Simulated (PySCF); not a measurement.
Molecule: `C=CPC`, C$_{3}$H$_{7}$P.

Numbering as in the mapped SMILES `[CH2:1]=[CH:2][PH:3][CH3:4]`. Each H is labelled by its parent atom. Ha(C1) is cis to P3; Hb(C1) is trans to P3.

Geometry PBE0-D3(BJ)/def2-SVP throughout; GIAO in PySCF, gas phase, one conformer, non-relativistic; equivalent atoms averaged; basis pcSseg-2.

For orientation, OPBE gives these shifts δ (against TMS, H3PO4 at the same level): C2 144.6, C1 126.3, C4 9.7, P3 -79.4, H(C2) 6.52, Ha(C1) 5.88, Hb(C1) 5.82, H(P3) 4.18, H(C4) 1.19 ppm.

A run gave: C2 147.0, C1 124.8, C4 10.9, P3 -56.2, H(C2) 6.37, Ha(C1) 5.78, Hb(C1) 5.66, H(P3) 4.12, H(C4) 1.22 ppm (shifts δ (against TMS, H3PO4 at the same level)).

Problem. Which functional was used in that run?
A. BLYP
B. BP86
C. B97-D
D. KT3
E. PBE0

Solution. C. C2 tells them apart best: B97-D gives 147.0, BLYP gives 153.3, KT3 gives 140.5, BP86 gives 151.3, PBE0 gives 152.5 ppm.

Cost: 6 timed runs behind this (inputs of 11 atoms) needed 14 to 21 s of wall time each (median 20 s), on one thread of Intel Xeon 6975P-C. The hosts were shared, so the times are rough.
